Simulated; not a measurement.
Program: an electronic-structure code.

input.yaml

```yaml
crystal:
  periodic: [false, false, false]
  atoms:
    - { symbol: C, position_ang: [0.406607, -0.680306, -2.409033] }
    - { symbol: C, position_ang: [0.225854, -0.245728, -1.292703] }
    - { symbol: C, position_ang: [-0.040853, 0.25214, 0.068822] }
    - { symbol: C, position_ang: [0.728036, -0.577087, 1.095569] }
    - { symbol: "N", position_ang: [-1.449104, 0.261248, 0.417254] }
    - { symbol: S, position_ang: [0.557186, 2.004309, 0.060385] }
    - { symbol: H, position_ang: [0.572793, -1.060708, -3.400189] }
    - { symbol: H, position_ang: [0.384787, -1.624331, 1.066651] }
    - { symbol: H, position_ang: [0.541865, -0.174647, 2.10147] }
    - { symbol: H, position_ang: [1.805324, -0.557047, 0.887625] }
    - { symbol: H, position_ang: [-1.971034, 0.793721, -0.27717] }
    - { symbol: H, position_ang: [-1.80996, -0.69328, 0.402429] }
    - { symbol: H, position_ang: [0.069, 2.267016, 1.29369] }
basis:
  gaussian: { orbitals: def2-SVP }
hamiltonian:
  xc: pbe0
neb:
  order_check: false
  images: 2
  f_tol: 0.05
  max_iterations: 8
  climbing: false
  final_atoms:
    - { symbol: C, position: [0.52035525, -0.77039656, -2.43739716] }
    - { symbol: C, position: [0.23506467, -0.36045865, -1.33537385] }
    - { symbol: C, position: [-0.11437925, 0.14555643, -0.00267881] }
    - { symbol: C, position: [0.71462668, -0.55081089, 1.07526518] }
    - { symbol: "N", position: [-1.51013156, -0.07452218, 0.24578487] }
    - { symbol: S, position: [0.38479341, 1.96941305, -0.09066557] }
    - { symbol: H, position: [0.77679105, -1.13242685, -3.41595099] }
    - { symbol: H, position: [0.4767012, -1.62472182, 1.07854888] }
    - { symbol: H, position: [0.46933248, -0.13552218, 2.0657784] }
    - { symbol: H, position: [1.7875952, -0.41073354, 0.89558919] }
    - { symbol: H, position: [-1.7672083, 0.27908473, 1.16536532] }
    - { symbol: H, position: [-2.07966271, 0.41113216, -0.44351207] }
    - { symbol: H, position: [0.12662288, 2.21970629, 1.21404661] }
  initial_path: idpp
```

Run as:

```bash
$ dft run input.yaml --threads 2 --pin off --max-ram 3072MiB --backend cpu --events-out ev --progress --plain --runs-dir out
```

Q: What does the program answer?

A: The program refused the input.

```
Error: 13 input errors — fix all and re-run
  1. invalid value for `neb.final_atoms`: atom 0 takes position alone, and under basis.gaussian position_ang alone
  2. invalid value for `neb.final_atoms`: atom 1 takes position alone, and under basis.gaussian position_ang alone
  3. invalid value for `neb.final_atoms`: atom 2 takes position alone, and under basis.gaussian position_ang alone
  4. invalid value for `neb.final_atoms`: atom 3 takes position alone, and under basis.gaussian position_ang alone
  5. invalid value for `neb.final_atoms`: atom 4 takes position alone, and under basis.gaussian position_ang alone
  6. invalid value for `neb.final_atoms`: atom 5 takes position alone, and under basis.gaussian position_ang alone
  7. invalid value for `neb.final_atoms`: atom 6 takes position alone, and under basis.gaussian position_ang alone
  8. invalid value for `neb.final_atoms`: atom 7 takes position alone, and under basis.gaussian position_ang alone
  9. invalid value for `neb.final_atoms`: atom 8 takes position alone, and under basis.gaussian position_ang alone
 10. invalid value for `neb.final_atoms`: atom 9 takes position alone, and under basis.gaussian position_ang alone
 11. invalid value for `neb.final_atoms`: atom 10 takes position alone, and under basis.gaussian position_ang alone
 12. invalid value for `neb.final_atoms`: atom 11 takes position alone, and under basis.gaussian position_ang alone
 13. invalid value for `neb.final_atoms`: atom 12 takes position alone, and under basis.gaussian position_ang alone
```

Time and hardware: the PBE0/def2-SVP path search behind this (13 atoms in its input) lasted 0.03 s of wall time on 2 threads of Arm Neoverse V1. The host was shared with other jobs. The program was a development build.
